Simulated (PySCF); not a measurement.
Spectrum to structure. Theory: PySCF, TDDFT CAM-B3LYP/def2-SVPD, vertical, gas phase, core orbitals frozen in the response. Geometries: GFN2-xTB, one conformer each.

| state | λ (nm) | f |
| --- | --- | --- |
| S1 | 199.8 | 0.035 |
| S2 | 189.8 | 0.070 |
| S3 | 165.8 | 0.0035 |
| S4 | 164.2 | 0.163 |
| S5 | 157.1 | 0.011 |
| S6 | 155.3 | 0.0056 |
| S7 | 149.6 | 0.022 |
| S8 | 146.9 | 0.065 |

Question: Which candidate is it? All have the formula C4H9P.
A. `C1CCPC1`
B. `[H]/P=C(/C)CC`
C. `CP1CCC1`
D. `P(CC)C=C`

Answer: A. Its S1, at 6.21 eV, is the highest among the candidates; the nearest of the others has S1 at 5.80 eV. S1 is HOMO→LUMO (82%). Löwdin shares by element: HOMO phosphorus 63%, carbon 18% or more, hydrogen 7% or more; LUMO carbon 30% or more, phosphorus 16% (atoms not listed hold the other 54%). At the same level the other candidates give, for their lowest levels:
- `[H]/P=C(/C)CC`: 254 nm (f 0.010); 237 nm (f 0.272); 198 nm (f 0.008); 184 nm (f 0.001); 174 nm (f 0.013); T1 2.69 eV; HOMO -8.06, LUMO -0.20 eV
- `CP1CCC1`: 214 nm (f 0.053); 196 nm (f 0.066); 193 nm (f 0.006); 178 nm (f 0.065); 169 nm (f 0.017); T1 4.66 eV; HOMO -7.64, LUMO 1.43 eV
- `C=CPCC`: 214 nm (f 0.195); 197 nm (f 0.058); 190 nm (f 0.020); 174 nm (f 0.019); 172 nm (f 0.026); T1 4.09 eV; HOMO -7.89, LUMO 0.95 eV
Triplets come from the Tamm–Dancoff approximation.

Timing: 4 timed runs behind this (TDDFT CAM-B3LYP/def2-SVPD; inputs of 14 atoms) took 14 to 57 s of wall time each, on one thread of Arm Neoverse V1 or Arm Neoverse V2 (where recorded). Some hosts were shared, so the times are rough.
